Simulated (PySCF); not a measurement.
# One shape, several levels: triplet C2H6

Aim: a comparison of 6 runs (U-r2SCAN/def2-SVPD, U-wB97X/def2-SVPD, UB3LYP/def2-SVPD, UBHLYP/def2-SVPD, UCAM-B3LYP/def2-SVPD, UTPSS/def2-SVPD) of triplet C2H6. Input form: a Python script.

The calculation is run with PySCF 2.14.0.

4 further runs of the same task are left out: 4 set aside as unsound or not needed. Runs told in other sessions of the task aren't counted.

### 1 The system as given

The species is C2H6 (8 atoms), meant as a triplet with charge 0. SMILES of the parent species: `CC`. The coordinates come from a PBE0-D4/def2-TZVP relaxation. That shape belongs to the parent species and isn't relaxed for this state.

Bond lengths: C1–C2 1.519 Å, C1–H3 1.093 Å, C1–H4 1.093 Å, C1–H5 1.093 Å, C2–H6 1.093 Å, C2–H7 1.093 Å, C2–H8 1.093 Å. Some angles: C1–C2–H6 111.4°, C1–C2–H7 111.4°, C1–C2–H8 111.4°, C2–C1–H3 111.4°, C2–C1–H4 111.4°, C2–C1–H5 111.4°, H6–C2–H7 107.5°, H6–C2–H8 107.5°, H7–C2–H8 107.5°, H3–C1–H4 107.5°.

### 2 The energy at U-r2SCAN/def2-SVPD (run 1)

Contents of input.py:

```python
from pyscf import gto, dft

mol = gto.M(
    atom='''
C   -0.326800   0.132200  -0.672500
C    0.326800  -0.132200   0.672500
H    0.070500  -0.529600  -1.445900
H   -1.407100  -0.025700  -0.629000
H   -0.158600   1.160200  -1.002400
H   -0.070400   0.529600   1.445900
H    1.407100   0.025600   0.628900
H    0.158500  -1.160100   1.002500
''',
    spin=2,
    verbose=3,
    basis='def2-svpd',
    max_memory=1860,
)

mf = dft.UKS(mol)
mf.xc = 'r2scan'
mf.grids.level = 5
mf.conv_tol = 1e-10
mf.kernel()
if not mf.converged:
    mf = mf.newton().run(mf.mo_coeff, mf.mo_occ)

e_final = mf.e_tot
print('Final energy', e_final)
```

The run is started by

```sh
$ OMP_NUM_THREADS=1 python input.py
```

Output:

```text
WARN: HOMO 0.00774873273790089 >= LUMO -0.397158610855411

WARN: HOMO -0.0371807375948614 >= LUMO -0.338529854392879

WARN: HOMO -0.0455024599040557 >= LUMO -0.364770216470191

WARN: HOMO -0.0486032708802102 >= LUMO -0.37363343842596

WARN: HOMO -0.0494650497353266 >= LUMO -0.374036117466996

WARN: HOMO -0.0499091111573495 >= LUMO -0.371324030494538

WARN: HOMO -0.049894766534174 >= LUMO -0.370105938562744

WARN: HOMO -0.0497714224518235 >= LUMO -0.369878756241299

WARN: HOMO -0.0497671458571918 >= LUMO -0.369850886605439

WARN: HOMO -0.0497801050668683 >= LUMO -0.369840204996529

WARN: HOMO -0.0497606389339462 >= LUMO -0.369803858859894

WARN: HOMO -0.0497739850290912 >= LUMO -0.369776460130845

WARN: HOMO -0.049769105635272 >= LUMO -0.369762136017406

WARN: HOMO -0.0497707028704442 >= LUMO -0.369775063925723

WARN: HOMO -0.0497689124813112 >= LUMO -0.369771262164251

WARN: HOMO -0.0497694812122083 >= LUMO -0.369769524097474

WARN: HOMO -0.0497695108576561 >= LUMO -0.369770002619627

WARN: HOMO -0.0497692782402441 >= LUMO -0.369769558385972

WARN: HOMO -0.0497693299284059 >= LUMO -0.369769691082404

converged SCF energy = -79.3850691417923  <S^2> = 2.0036953  2S+1 = 3.0024625
Final energy -79.38506914179231
```

Wall time 87 s (1 thread of Arm Neoverse V1, shared host); peak memory 0.51 GiB.

### 3 The energy at U-wB97X/def2-SVPD (run 2)

Contents of job.py:

```python
from pyscf import gto, dft

molecule = gto.M(
    atom='''
C     -0.326800     0.132200    -0.672500
C      0.326800    -0.132200     0.672500
H      0.070500    -0.529600    -1.445900
H     -1.407100    -0.025700    -0.629000
H     -0.158600     1.160200    -1.002400
H     -0.070400     0.529600     1.445900
H      1.407100     0.025600     0.628900
H      0.158500    -1.160100     1.002500
''',
    basis='def2-svpd',
    verbose=3,
    spin=2,
    max_memory=1860,
)

mf = dft.UKS(molecule)
mf.xc = 'wb97x'
mf.grids.level = 5
mf.conv_tol = 1e-10
mf.kernel()
if not mf.converged:
    mf = mf.newton().run(mf.mo_coeff, mf.mo_occ)

energy = mf.e_tot
print('Final energy', energy)
```

The run is started by

```sh
$ OMP_NUM_THREADS=1 python job.py
```

Output:

```text
WARN: HOMO 0.0598063544541607 >= LUMO -0.395212786278153

WARN: HOMO -0.10677962611959 >= LUMO -0.298944900087858

WARN: HOMO -0.0994431941222027 >= LUMO -0.267747614089858

WARN: HOMO -0.100355700868553 >= LUMO -0.268965401486034

WARN: HOMO -0.100279723312993 >= LUMO -0.268474967621699

WARN: HOMO -0.100287687001554 >= LUMO -0.268327353062609

WARN: HOMO -0.100258412086262 >= LUMO -0.268173674051477

WARN: HOMO -0.100246299177092 >= LUMO -0.26805074302827

WARN: HOMO -0.100239349890634 >= LUMO -0.267975209866386

WARN: HOMO -0.100231334730296 >= LUMO -0.267906940727529

WARN: HOMO -0.100225768032267 >= LUMO -0.267838054656039

WARN: HOMO -0.100224126856755 >= LUMO -0.267867790739461

WARN: HOMO -0.100215363325028 >= LUMO -0.267863426736777

WARN: HOMO -0.100215382840963 >= LUMO -0.267852252693342

WARN: HOMO -0.100214026186339 >= LUMO -0.267848083053809

WARN: HOMO -0.100212589541172 >= LUMO -0.267820074119419

WARN: HOMO -0.100209980485103 >= LUMO -0.26725887527851

WARN: HOMO -0.100207169903306 >= LUMO -0.267215095926443

WARN: HOMO -0.100204059438919 >= LUMO -0.267336971640288

WARN: HOMO -0.100202578604883 >= LUMO -0.267150201748989

WARN: HOMO -0.100184434390732 >= LUMO -0.268789998240071

WARN: HOMO -0.10049504606397 >= LUMO -0.247554302364076

WARN: HOMO -0.100385671195722 >= LUMO -0.253367705217866

WARN: HOMO -0.100329513861975 >= LUMO -0.257321540988484

WARN: HOMO -0.100109450020236 >= LUMO -0.270583410792193

WARN: HOMO -0.100176563483536 >= LUMO -0.266248621257408

WARN: HOMO -0.100220118329616 >= LUMO -0.263258126706232

WARN: HOMO -0.100159360262404 >= LUMO -0.267353246824715

WARN: HOMO -0.100156378889082 >= LUMO -0.267476352072756

WARN: HOMO -0.100162804791308 >= LUMO -0.267209246791624

WARN: HOMO -0.100161232277582 >= LUMO -0.26731418514899

WARN: HOMO -0.100162915603522 >= LUMO -0.267274862424528

WARN: HOMO -0.100162093258456 >= LUMO -0.267318027136036

WARN: HOMO -0.100162438238371 >= LUMO -0.267325607835692

WARN: HOMO -0.100162782071952 >= LUMO -0.267314091200403

WARN: HOMO -0.100162764741488 >= LUMO -0.267314955701685

WARN: HOMO -0.100162741108245 >= LUMO -0.267314493653968

converged SCF energy = -79.389004727678  <S^2> = 2.0048064  2S+1 = 3.0032026
Final energy -79.38900472767799
```

Run time: 80 s. Hardware: 1 thread of Arm Neoverse V1, shared host; peak memory 0.44 GiB.

Runs 3 to 5 aren't shown in full; the table further down has their settings and results.

### 4 The energy at UTPSS/def2-SVPD (run 6)

Contents of job.py:

```python
from pyscf import gto, dft

system = gto.M(
    atom='''
C       -0.326800       0.132200      -0.672500
C        0.326800      -0.132200       0.672500
H        0.070500      -0.529600      -1.445900
H       -1.407100      -0.025700      -0.629000
H       -0.158600       1.160200      -1.002400
H       -0.070400       0.529600       1.445900
H        1.407100       0.025600       0.628900
H        0.158500      -1.160100       1.002500
''',
    verbose=4,
    spin=2,
    basis='def2-svpd',
    max_memory=1860,
)

mf = dft.UKS(system)
mf.xc = 'tpss'
mf.grids.level = 5
mf.conv_tol = 1e-10
mf.kernel()
if not mf.converged:
    mf = mf.newton().run(mf.mo_coeff, mf.mo_occ)

etot = mf.e_tot
print('E = %.10f Eh' % etot)
```

The run is started by

```sh
$ OMP_NUM_THREADS=1 python job.py
```

Output:

```text
PySCF version 2.14.0

[... 65 lines left out ...]
[... the frontier-level lines of each cycle are left out ...]
[... 17 lines left out ...]
[... 17 lines left out ...]
[... 17 lines left out ...]
[... 17 lines left out ...]
[... 17 lines left out ...]
[... 1 line left out ...]
cycle= 17 E= -79.4611180434488  delta_E= -2.93e-09  |g|= 1.9e-05  |ddm|= 0.00561


cycle= 18 E= -79.4611180441595  delta_E= -7.11e-10  |g|= 7.69e-06  |ddm|= 0.00154


cycle= 19 E= -79.4611180441946  delta_E= -3.52e-11  |g|= 9.61e-06  |ddm|= 0.000951


Extra cycle  E= -79.4611180434002  delta_E= 7.94e-10  |g|= 3.38e-05  |ddm|= 0.000799
converged SCF energy = -79.4611180434002  <S^2> = 2.0028405  2S+1 = 3.001893
E = -79.4611180434 Eh
```

Wall time 94 s (1 thread of Arm Neoverse V1, shared host); peak memory 0.51 GiB.

### 5 The series

```csv
run,level,energy (Eh),dipole moment (D),HOMO energy (eV),⟨S²⟩,wall time
1,U-r2SCAN/def2-SVPD,-79.385069,0.00,-1.35,2.004,87 s
2,U-wB97X/def2-SVPD,-79.389005,0.00,-2.73,2.005,80 s
3,UB3LYP/def2-SVPD,-79.447111,0.00,-1.62,2.003,43 s
4,UBHLYP/def2-SVPD,-79.366196,0.00,-1.96,2.007,72 s
5,UCAM-B3LYP/def2-SVPD,-79.375987,0.00,-2.34,2.004,70 s
6,UTPSS/def2-SVPD,-79.461118,0.00,-1.18,2.003,94 s
```

### 6 Summary of results

| quantity | value |
| --- | --- |
| run 6: total energy | -79.46112 Eh |
| run 6: dipole moment | 0.00 D |
| run 6: HOMO energy (highest over α and β) | -1.18 eV |
| run 6: ⟨S²⟩ | 2.003 |

**Reading.** Totals of different functionals can't be ranked against each other. All runs together took 7.4 min, the longest 94 s.
